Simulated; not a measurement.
Pulling on the N1–H2 bond in NH (multiplicity 3 held). Energies count from the point at 1.042 Å.


Restricted levels (R-, RO-) in cc, def2 and unpolarised 6-31G sets keep to the state of the molecule at rest. Unrestricted levels (U-) break spin symmetry where that is lower. Active spaces are followed from rest. Full CI gives the lowest state of the spin. Curves can end on different states.

Correlated levels freeze the cores.

Codes used: the program. Each number belongs to the level named beside it.

The comparison value is 3.101 eV (FCI/cc-pVDZ). Full CI is exact for the correlated electrons in its own basis alone.

### Question
Order these levels by the size of their error in the energy at R = 4.168 Å, against full CI in the same basis, smallest first: RO-SCS-MP2/cc-pVDZ, RO-HF/cc-pVDZ, U-SCS-MP2/cc-pVDZ, CASSCF(6,5)/cc-pVDZ, U-HF/cc-pVDZ. Give each level's value less the comparison value.

### Answer
RO-SCS-MP2/cc-pVDZ (-0.002 eV), U-SCS-MP2/cc-pVDZ (-0.033 eV), CASSCF(6,5)/cc-pVDZ (-0.435 eV), U-HF/cc-pVDZ (-1.031 eV), RO-HF/cc-pVDZ (6.307 eV)

Doubts at one or more of the structures used: a restricted determinant that unrestricted orbitals would lower (RO-SCS-MP2/cc-pVDZ, RO-HF/cc-pVDZ); a spin-contaminated determinant (U-SCS-MP2/cc-pVDZ, U-HF/cc-pVDZ).
